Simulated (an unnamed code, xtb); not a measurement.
GFN2-xTB against PBE0-D3(BJ) for CHCl3, multiplicity 1. Each level is taken at its own relaxed geometries (xtb for GFN2-xTB; the unnamed code for the rest; where no basis is named, def2-TZVP; correlated levels with the program's default frozen cores; DFT functionals carry a dispersion term only where D3 is named).

The structure compared is the lowest at PBE0-D3(BJ) among those that both levels reach and that pass the checks made (modes over 15 cm⁻¹, clear bonding, no singlet with degenerate open orbitals and, where defined, T1 under 0.022 for singlets or 0.03 for open shells and <S²> within 0.1 of the pure value). Its geometry at PBE0-D3(BJ):

```xyz
5

C      0.0539     0.0000     0.0895
H      0.6130     0.0000     1.0188
Cl     0.4956     1.4511    -0.8014
Cl    -1.6580     0.0000     0.4944
Cl     0.4956    -1.4511    -0.8014
```
Charge 0, spin multiplicity 1.

```json
[
 {"quantity": "mean Cl–C bond (Å)", "GFN2-xTB": "1.769", "PBE0-D3(BJ)": "1.759", "MP2": "1.761", "GFN2-xTB − PBE0-D3(BJ)": "+0.010"},
 {"quantity": "mean C–H bond (Å)", "GFN2-xTB": "1.091", "PBE0-D3(BJ)": "1.085", "MP2": "1.085", "GFN2-xTB − PBE0-D3(BJ)": "+0.007"},
 {"quantity": "highest mode (cm⁻¹)", "GFN2-xTB": "2932", "PBE0-D3(BJ)": "3178", "MP2": "3184", "GFN2-xTB − PBE0-D3(BJ)": "-246"},
 {"quantity": "harmonic zero-point energy (kcal/mol)", "GFN2-xTB": "11.27", "PBE0-D3(BJ)": "12.57", "MP2": "12.71", "GFN2-xTB − PBE0-D3(BJ)": "-1.30"}
]
```

The ab initio and DFT runs are restricted. MP2 started from a stationary point reached with PBE0-D3(BJ)/def2-TZVP. Only some starts were tried; other isomers or loose complexes may lie lower. Modes are matched by rank, not by symmetry. 

PBE0-D3(BJ) is itself an approximate functional, so these are differences between two approximations. Differences are taken before rounding.
Bonds are judged by distance (1.2 times the sum of covalent radii, 1.32 for bridging hydrogen, 1.5 where pieces are held stiffly; atoms across a flat four-ring of two O, N, S or halogen bridges, and doubly bridged s-block atoms, are not joined).
